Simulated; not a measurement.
Consider the substitution at a C–C bond: `NC(S)C=O` + H–F → `NC(F)S` + `C=O`.

Program: an electronic-structure code. Geometries: PBE0-D4/def2-TZVP. ΔE: electronic, gas phase. CBS: MP2 limit from def2 TZ/QZ plus the TZ coupled-cluster correction, frozen cores. This one scheme is used for every species. DFT in def2-TZVPP. B3LYP here is the variant with VWN-RPA as its local correlation; programs differ in this. One conformer a species, not always the lowest.

`NC(S)C=O`:

```xyz
10

N     0.003    1.188   -0.642
C     0.299    0.024    0.138
S     1.104   -1.276   -0.849
C    -0.882   -0.649    0.818
O    -2.009   -0.262    0.703
H    -0.598    0.934   -1.418
H    -0.515    1.854   -0.077
H     0.995    0.286    0.946
H     2.228   -0.578   -1.074
H    -0.625   -1.522    1.454
```

H–F:

Cartesian coordinates in Å:
```
F 0.159 -0.036 -0.430
H -0.159 0.036 0.430
```

`NC(F)S`:

```xyz
8

N    -0.397    0.656   -0.993
C    -0.225   -0.300    0.024
F    -1.354   -0.364    0.810
S     1.198    0.105    1.096
H    -0.211    1.605   -0.699
H     0.097    0.431   -1.841
H    -0.085   -1.288   -0.416
H     0.977   -0.845    2.019
```

`C=O`:

Cartesian coordinates in Å:
```
C -0.004 -0.001 0.002
O 1.092 0.146 -0.452
H -0.796 0.768 -0.112
H -0.291 -0.913 0.562
```

CCSD(T)/CBS gives +58.9 kJ/mol.

(1) Another level gave +43.8 kJ/mol. Which?
A. MP2/def2-TZVPP
B. CCSD/def2-TZVPP
C. ωB97X-V/def2-TZVPP
D. B3LYP/def2-TZVPP

Largest T1 diagnostic among the species: 0.015.

## Answers

(1) C. ωB97X-V 43.8, B3LYP 34.3, MP2/def2-TZVPP 65.5, CCSD/def2-TZVPP 52.8 kJ/mol.

From PBE to PBE0 (25 % exact exchange), in def2-TZVPP and without D4, ΔE moves by +5.7 kJ/mol. The D4 term adds +8.8 kJ/mol with B3LYP and +4.8 kJ/mol with PBE0; it sums over pairs of atoms, weighted by their polarisabilities, and B3LYP, whose exchange is more repulsive, gets the larger term.

CCSD(T)/CBS has its own doubt, a few kJ/mol and more with outer-core shells, so smaller differences from it don't rank the levels.

Wall times of runs on species here (2 to 10 atoms): PBE0-D4/def2-TZVPP single point (4 runs), 0.15 to 2.5 s each on 2 to 4 threads; wB97X-V/def2-TZVPP single point (4 runs), 0.4 to 6.5 s each on 2 to 4 threads; PBE0-D4/def2-TZVP vibrational analysis (3 runs), 1.2 to 85 s each on 2 threads; PBE0-D4/def2-TZVP relaxation (4 runs), 0.76 to 41 s each on 2 to 4 threads; CCSD(T)/def2-TZVPP single point (4 runs), 0.25 to 80 s each on 2 to 4 threads. They ran on AMD EPYC 7B13 or Arm Neoverse V2 (where recorded). Some hosts were shared, and the program was a development build.
